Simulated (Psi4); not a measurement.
# r2SCAN/def2-SVPD run of HNO3 (nitric acid)

Aim: the vertical ionisation energy of HNO3 (nitric acid) at r2SCAN/def2-SVPD, from 2 runs. 

Program for the calculation: Psi4 1.11.

2 further runs of the same task are left out: 1 that didn't finish, 1 set aside as unsound or not needed.

## 1. The molecule

HNO3: 5 atoms, total charge 0, spin state singlet. As SMILES, `O=[N+]([O-])O`. The shape is that of a PBE0-D4/def2-TZVP optimisation. This is one conformer, not always the lowest.

Bond lengths: O1–N2 1.186 Å, N2–O3 1.201 Å, N2–O4 1.385 Å, O4–H5 0.970 Å. Angles: O1–N2–O3 130.2°, O1–N2–O4 114.2°, O3–N2–O4 115.7°, N2–O4–H5 103.1°.

## 2. Energy and forces at r2SCAN/def2-SVPD

The input, calc.in:

```
memory 2.2 GB

molecule system {
  0 1
  O
  N 1 1.185656
  O 2 1.200669 1 130.1653
  O 2 1.38531 1 114.16663 3 179.9927
  H 4 0.970144 2 103.14483 1 -179.99118
  symmetry c1
  no_reorient
  no_com
}

set {
  puream               true
  e_convergence        1e-09
  d_convergence        1e-08
  scf_type             pk
  dft_radial_points    99
  dft_spherical_points 590
}

E, wfn = gradient("r2scan/def2-SVPD", return_wfn=True)
oeprop(wfn, "QUADRUPOLE", "WIBERG_LOWDIN_INDICES", "DIPOLE", title="R2SCAN")
```

Command:

```bash
$ psi4 -n 1 calc.in calc.out
```

calc.out:

```text
[...]
  Running in c1 symmetry.
[...]
  Nuclear repulsion =  127.635955948756916
[...]
  Multiplicity = 1
[...]
  Nalpha       = 16
  Nbeta        = 16
[...]
    Number of basis functions: 97
[...]
   @RKS iter   1:  -280.34802244818781    1.68545e-01   8.30759e-03 ADIIS/DIIS
[...]
   @RKS iter  11:  -280.57029310678018   -1.08002e-11   6.53161e-09 DIIS
[...]
    Orbital Energies [Eh]
    ---------------------
    Doubly Occupied:
       1A    -19.076150     2A    -19.042536     3A    -19.042159
       4A    -14.489751     5A     -1.275634     6A     -1.088512
       7A     -1.057871     8A     -0.683887     9A     -0.574417
      10A     -0.567525    11A     -0.529187    12A     -0.460224
      13A     -0.358479    14A     -0.341319    15A     -0.335965
      16A     -0.302269
[...]
  @RKS Final Energy:  -280.57029310678018
   => Energetics <=
    Nuclear Repulsion Energy =            127.6359559487569157
    One-Electron Energy =                -636.7430755618569265
    Two-Electron Energy =                 261.3112885278588351
    DFT Exchange-Correlation Energy =     -32.7744620215390441
    Empirical Dispersion Energy =           0.0000000000000000
    VV10 Nonlocal Energy =                  0.0000000000000000
    Total Energy =                       -280.5702931067801842
[...]
  -Total Gradient:
     Atom            X                  Y                   Z
    ------   -----------------  -----------------  -----------------
       1        0.000009228600     0.000279707137     0.018405195522
       2       -0.000020583338    -0.000291534089    -0.000944363108
       3        0.000007458513     0.012790061671    -0.010477729853
       4        0.000002566622    -0.011931363177    -0.002671894460
       5        0.000001333754    -0.000822659854    -0.004376683693
[...]
 Multipole Moments:
 ------------------------------------------------------------------------------------
     Multipole            Electronic (a.u.)      Nuclear  (a.u.)        Total (a.u.)
 ------------------------------------------------------------------------------------
 L = 1.  Multiply by 2.5417464519 to convert [e a0] to [Debye]
 Dipole X            :         -0.0001161            0.0002228            0.0001067
 Dipole Y            :         -0.4805163            0.9128254            0.4323091
 Dipole Z            :         -0.5414659            1.3644923            0.8230264
 Magnitude           :                                                    0.9296578
 L = 2.  Multiply by 1.3450342976 to convert [e a0^2] to [Debye ang]
 Quadrupole XX       :        -15.7677363            0.0000008          -15.7677356
 Quadrupole XY       :         -0.0061747            0.0062352            0.0000605
[...]
```

Wall time 23 s (1 thread of Intel Xeon 6975P-C (Granite Rapids), shared host); peak memory 1 GiB.

## 3. The doublet cation, same level

The input, hno3.xyz:

```xyz
5
HNO3
O      1.317870    -0.315800     0.746500
N      0.253090    -0.279730     0.226190
O     -0.596440    -1.123960     0.141450
O     -0.044080     0.932950    -0.373960
H     -0.930440     0.786540    -0.740170
```

The input, hno3.py:

```python
import psi4

psi4.set_memory(2200000000)
psi4.set_num_threads(1)
psi4.set_output_file('output.dat', False)

with open('hno3.xyz') as f:
    atoms = ''.join(f.readlines()[2:])
molecule = psi4.geometry('1 2\n' + atoms + 'symmetry c1\nno_reorient\nno_com')

psi4.set_options({
    'reference': 'uks',
    'puream': True,
    'e_convergence': 1e-09,
    'd_convergence': 1e-08,
    'scf_type': 'pk',
    'dft_radial_points': 99,
    'dft_spherical_points': 590,
    'maxiter': 100,
})

e_tot, wfn = psi4.gradient('r2scan/def2-SVPD', return_wfn=True)
psi4.oeprop(wfn, 'QUADRUPOLE', 'MULLIKEN_CHARGES', 'DIPOLE', title='R2SCAN')
print('gradient / Eh bohr^-1')
print(e_tot.np.round(6))
print(f'energy = {wfn.energy():.10f} Eh')
```

Command:

```bash
$ python hno3.py
```

output.dat, cut to the lines that bear on the results:

```text
[...]
  Running in c1 symmetry.
[...]
  Nuclear repulsion =  127.635963317852998
[...]
  Multiplicity = 2
[...]
  Nalpha       = 16
  Nbeta        = 15
[...]
    Number of basis functions: 97
[...]
   @UKS iter   1:  -279.97080877334389    5.45759e-01   6.59751e-03 ADIIS/DIIS
[...]
   @UKS iter  17:  -280.11909043390665   -1.22782e-11   4.21787e-09 DIIS
[...]
   @S^2 Observed:                7.583646541E-01
[...]
  @UKS Final Energy:  -280.11909043390665
   => Energetics <=
    Nuclear Repulsion Energy =            127.6359633178529975
    One-Electron Energy =                -626.1746976772969902
    Two-Electron Energy =                 250.7697950294196119
    DFT Exchange-Correlation Energy =     -32.3501511038822542
    Empirical Dispersion Energy =           0.0000000000000000
    VV10 Nonlocal Energy =                  0.0000000000000000
    Total Energy =                       -280.1190904339066492
[...]
  -Total Gradient:
     Atom            X                  Y                   Z
    ------   -----------------  -----------------  -----------------
       1       -0.019215826064     0.028803034807    -0.020034111767
       2        0.015403904551    -0.097755409808     0.044293866763
       3        0.003269207145     0.040352904089    -0.013705120756
       4       -0.020074483552     0.037437203745    -0.023704214297
       5        0.020684084566    -0.008761206027     0.013152448826
[...]
 Multipole Moments:
 ------------------------------------------------------------------------------------
     Multipole            Electronic (a.u.)      Nuclear  (a.u.)        Total (a.u.)
 ------------------------------------------------------------------------------------
 L = 1.  Multiply by 2.5417464519 to convert [e a0] to [Debye]
 Dipole X            :        -12.1586896           11.8296666           -0.3290230
 Dipole Y            :          9.7120720           -9.8758032           -0.1637312
 Dipole Z            :         -9.4583199            9.3637441           -0.0945758
 Magnitude           :                                                    0.3794847
 L = 2.  Multiply by 1.3450342976 to convert [e a0^2] to [Debye ang]
 Quadrupole XX       :        -76.1886272           64.5285018          -11.6601253
 Quadrupole XY       :         -2.8822094            1.7038587           -1.1783508
[...]
  Mulliken Charges: (a.u.)
   Center  Symbol    Alpha    Beta     Spin     Total
[...]
```

Standard output:

```text
gradient / Eh bohr^-1
[[-0.019216  0.028803 -0.020034]
 [ 0.015404 -0.097755  0.044294]
 [ 0.003269  0.040353 -0.013705]
 [-0.020074  0.037437 -0.023704]
 [ 0.020684 -0.008761  0.013152]]
energy = -280.1190904339 Eh
```

Wall time 47 s (1 thread of Intel Xeon 6975P-C (Granite Rapids), shared host); peak memory 1 GiB.

## 4. What came out

Level: r2SCAN/def2-SVPD.

| quantity | value |
| --- | --- |
| singlet HNO3: total energy | -280.57029 Eh |
| singlet HNO3: dipole moment | 2.36 D |
| singlet HNO3: HOMO energy | -8.23 eV |
| singlet HNO3: LUMO energy | -3.12 eV |
| singlet HNO3: HOMO–LUMO gap | 5.10 eV |
| singlet HNO3: largest force on an atom | 0.947 eV/Å |
| doublet cation: total energy | -280.11909 Eh |
| doublet cation: HOMO energy (highest over α and β) | -17.48 eV |
| doublet cation: LUMO energy (lowest over α and β) | -16.27 eV |
| doublet cation: ⟨S²⟩ | 0.758 |
| doublet cation: largest force on an atom | 5.575 eV/Å |
| vertical ionisation energy (to the doublet cation) | 12.278 eV |

Removing an electron at fixed nuclei costs 12.28 eV (1185 kJ/mol). The largest force (singlet HNO3) is 0.95 eV/Å: the shape isn't a stationary point for this species at this level. −ε(HOMO) before ionisation, 8.23 eV, is 4.05 eV below this ionisation energy.
